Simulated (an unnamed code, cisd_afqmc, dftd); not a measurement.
System: C2H5Cl, charge 0, singlet. C2H5Cl (SMILES CCCl).
B3LYP-D3(BJ)/def2-TZVP minimum from the unnamed code:
```xyz
8

C      0.0132     0.8176    -0.0128
C      1.5157     0.6457    -0.0186
Cl    -0.8344    -0.7820     0.0168
H     -0.3333     1.3555     0.8664
H     -0.3433     1.3280    -0.9043
H      1.9943     1.6284    -0.0365
H      1.8521     0.1152     0.8721
H      1.8422     0.0878    -0.8961
```
Charge 0, spin multiplicity 1.

Wanted: enthalpy of formation at 298 K (by atomisation, with harmonic B3LYP-D3(BJ) thermal terms and the atoms' measured values of the G2/97 table; no spin-orbit terms), in kcal/mol. UHF or UKS for unpaired electrons; spin-orbit terms are left out. Cores are frozen in correlated methods. Rows without X2C or -DK are non-relativistic. AFQMC is phaseless with a CISD trial state; ± is one standard error, without the phaseless bias. Outlying blocks are dropped, and bars are widened where a walk drifts. Over all cases where full CI ran beside it in this data, AFQMC minus full CI had a median of +0.1 mEh and passed +0.4 mEh in a tenth of the cases. CBS(X,Y): correlation extrapolated as X^-3, Hartree-Fock from the larger set. A bracket is a step between two methods taken in the basis named. Functionals run without relativity, which enters their misses. Double hybrids freeze cores in their MP2 part. '+ core + X2C': CCSD(T) terms for core correlation (cc-pwCVTZ, 1s frozen past Ne) and scalar relativity (cc-pVTZ-DK). Where a partner has so few electrons that a lower coupled-cluster level is exact, that level stands in.

Measured: -26.6 kcal/mol, -111.2 kJ/mol (Active Thermochemical Tables 1.112 (ions: stationary electron), as tabulated in the package chemicals); atomic spin-orbit terms, which the calculations lack, would raise the computed values.

```
level                                                                                               program  enthalpy of formation at 298 K (kcal/mol)  error against that value
--------------------------------------------------------------------------------------  -------------------  -----------------------------------------  ------------------------
HF/cc-pV(D+d)Z                                                                                      unnamed                                      150.5                     177.1
HF/cc-pV(T+d)Z                                                                                      unnamed                                      142.7                     169.3
PBE-D3(BJ)/def2-TZVPD                                                                       unnamed + dftd3                                      -38.4                     -11.8
PBE-D4/def2-TZVPD                                                                           unnamed + dftd4                                      -38.0                     -11.4
PBE/def2-TZVPD                                                                                      unnamed                                      -35.4                      -8.8
PBE0-D3(BJ)/def2-TZVPD                                                                      unnamed + dftd3                                      -30.5                      -3.9
wB97M-V/def2-TZVPD                                                                                  unnamed                                      -27.8                      -1.2
B2PLYP-D4/def2-TZVPD                                                                        unnamed + dftd4                                      -19.1                       7.5
B2PLYP/def2-TZVPD                                                                                   unnamed                                      -17.3                       9.3
CCSD/cc-pV(D+d)Z                                                                                    unnamed                                       26.4                      53.0
CCSD(T)/CBS(cc-pV(T+d)Z,cc-pV(Q+d)Z) + core + X2C                                                   unnamed                                      -28.3                      -1.7
CCSDT(Q)/cc-pV(D+d)Z                                                                                unnamed                                       20.3                      46.9
AFQMC/CISD/cc-pV(D+d)Z                                                                           cisd_afqmc                                 20.1 ± 0.3                      46.7
CCSD(T)/CBS(cc-pV(T+d)Z,cc-pV(Q+d)Z) + [AFQMC/CISD - CCSD(T)]/cc-pV(D+d)Z + core + X2C  unnamed + cisd_afqmc                                -28.8 ± 0.3                      -2.2
CCSD(T)/CBS(cc-pV(T+d)Z,cc-pV(Q+d)Z) + [CCSDT(Q) - CCSD(T)]/cc-pV(D+d)Z + core + X2C                unnamed                                      -28.6                      -2.0
```
